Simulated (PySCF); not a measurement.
Broadened absorption spectrum of [C3H8P]+

Species: C₃H₈P (charge +1).
SMILES with atom numbers: `[CH2:1]=[CH:2][PH2+:3][CH3:4]` (hydrogens: H5, H6 on C1; H7 on C2; H8, H9 on P3; H10, H11, H12 on C4)

Theory: TDDFT PBE0/def2-SVPD, vertical, gas phase, core orbitals frozen in the response in PySCF. The structure is a single GFN2-xTB conformer in the gas phase; no vibrational or solvent corrections. Torsions of this conformer, `[CH2:1]=[CH:2][PH2+:3][CH3:4]`: C1–C2–P3–C4 -126°.

Computed states:

```csv
state,E (eV),f
S1,7.30,0.410
S2,7.49,0.0012
S3,7.70,0.022
S4,7.76,0.0010
S5,8.48,0.038
S6,8.69,0.0007
S7,9.07,0.0019
S8,9.43,0.0010
```

Each state is given a Gaussian of 0.4 eV full width at half maximum, with ε(max) = 2.175×10⁸ f / Δν̃ (Δν̃ the width in cm⁻¹). The width is an assumption, not a result. The curve ends short of the highest state used, and states not computed would add to its high-energy end.

Problem. What does the envelope look like, and where are its maxima?

Solution. 
(E (eV), ε (L mol⁻¹ cm⁻¹)): (6.70, 51), (6.78, 243), (6.85, 794), (6.92, 2188), (7.00, 5658), (7.07, 10831), (7.14, 17501), (7.22, 24614), (7.29, 27692), (7.36, 26377), (7.44, 20482), (7.51, 14019), (7.58, 8555), (7.65, 4948), (7.73, 2730), (7.80, 1715), (7.87, 1073), (7.95, 582), (8.02, 342), (8.09, 298), (8.17, 513), (8.24, 941), (8.31, 1537), (8.39, 2208), (8.46, 2535), (8.53, 2461), (8.61, 1943), (8.68, 1332), (8.75, 790), (8.83, 391)

Maxima: 170 nm (7.30 eV), ε about 28000, made up of S1 (99%); 146 nm (8.48 eV), ε about 2600, made up of S5 (99%) (ε in L mol⁻¹ cm⁻¹; maxima over ε = 5, shares over 10%).

Problem. What would ε be at 7.30 eV, the highest of these maxima, with half the width (0.2 eV)?

Solution. About 55300 L mol⁻¹ cm⁻¹ against 27800, a factor of about 1.99; a lone state at its own centre would give exactly 2.

Time: 18 s of wall time; peak memory 0.60 GiB. Hardware: one thread, Arm Neoverse N1 (aarch64), shared host with 64 logical CPUs at a one-minute load of 55.
